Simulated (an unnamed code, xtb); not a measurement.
Species: SO2, net charge 0, singlet state. SMILES: O=[S+][O-]
Geometry from a B3LYP-D3(BJ)/def2-TZVP (unnamed code) optimisation:
```
S
O 1 1.4386
O 1 1.4386 2 118.87
```

Harmonic wavenumbers from GFN2-xTB (xtb, at its own minimum), cm⁻¹: 496, 1165, 1261.

**Question.** Give the harmonic wavenumbers at B3LYP-D3(BJ)/def2-TZVP (unnamed code, finite differences of forces, unscaled).

**Answer.** 522, 1179, 1376 cm⁻¹. Zero-point energy 4.4 kcal/mol.

**Question.** From these and the geometry, give the ideal-gas thermochemistry at 298.15 K and 1 atm (rigid rotor, harmonic oscillator).

**Answer.** Point group C2v, rotational symmetry number 2. Rotational constants 58.97, 10.29, 8.764 GHz. S(trans) 38.39, S(rot) 20.25, S(vib) 0.67, S(elec, spin only) 0.00, S 59.3 cal/(mol K). H(298) - H(0) 2.52 kcal/mol; G - E(el) -10.8 kcal/mol. Tabulated S at 1 bar: 59.3 cal/(mol K) (CRC Handbook, as tabulated in the package chemicals).
